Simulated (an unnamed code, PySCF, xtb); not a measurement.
Bonds broken one at a time in the series allyl-X. Isolated molecules, 0 K electronic values unless said otherwise. One relaxed conformer stands for each flexible species; it need not be the lowest. Strings in code marks are SMILES.

Quantity: homolytic bond dissociation enthalpy at 298 K (no spin–orbit term), in kcal/mol. Thermal and zero-point terms are GFN2-xTB rigid-rotor harmonic values (xtb).

Level 1: frozen-core MP2/cc-pVTZ // PBE0-D4/def2-TZVP (unnamed code)
Level 2: B3LYP/6-31G* // PBE0-D4/def2-TZVP (PySCF)
Level 3: BP86/6-31G* // PBE0-D4/def2-TZVP (PySCF)
Level 4: M06-2X/6-31G* // PBE0-D4/def2-TZVP (PySCF)

```
species                                                                                            level 1  level 2  level 3  level 4
-------------------------------------------------------------------------------------------------  -------  -------  -------  -------
C–S bond of `C=CCS` (C–C–C–S torsion 118°, C–C–S–H torsion -57°), giving `[CH2]C=C` and `[SH]`        69.2     53.5     57.7     63.1
C–Ge bond of `C=C[CH2][GeH3]` (C–C–C–Ge torsion 107°), giving `[CH2]C=C` and `[GeH3]`                 72.5     54.2     55.8     60.6
C–N bond of `C=CCN`, giving `[CH2]C=C` and `[NH2]`                                                    81.8     66.4     69.9     77.4
C–C bond of `C=CCCO`, giving `[CH2]C=C` and `[CH2]O`                                                  83.2     67.0     68.4     78.7
C–C bond of `C=CCCC` (C–C–C–C torsion 120°, C–C–C–C torsion -65°), giving `[CH2]C` and `[CH2]C=C`     83.8     66.8     68.6     78.5
```
